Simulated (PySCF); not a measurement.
Input for PySCF: R-HF/3-21G on C3H8 (SMILES CCC), a point of a bond scan (R = 4.121 Å).

```python
from pyscf import gto, scf, dft, mp
from pyscf.data.elements import chemcore

mol = gto.M(
    atom='''
    C     1.19222135    0.50352766   -0.08927331
    C    -1.72297508   -2.40591847    0.06224713
    C    -3.12731797   -1.82725258    0.21402378
    H     2.18797648    0.06942217   -0.19783806
    H     1.02866630    1.17849944   -0.93317482
    H     1.18947642    1.10871673    0.82080666
    H    -1.51692328   -3.08475465    0.89519532
    H    -1.67648008   -3.01551582   -0.84511601
    H    -3.88390867   -2.61330703    0.25211679
    H    -3.21148286   -1.23841625    1.13091797
    H    -3.37229298   -1.16863354   -0.62306351
    ''',
    basis='3-21g',
    charge=0, spin=0, verbose=3, max_memory=1800)
mf = scf.RHF(mol)
mf.conv_tol = 1e-8
mf.max_cycle = 100
mf.kernel()
if not mf.converged:
    mf = mf.newton().run(mf.mo_coeff, mf.mo_occ)
```

The log:

```
converged SCF energy = -117.290580720262
```

The calculation finished and met its thresholds.

Cost: about 0.15 core-seconds (a rough figure).
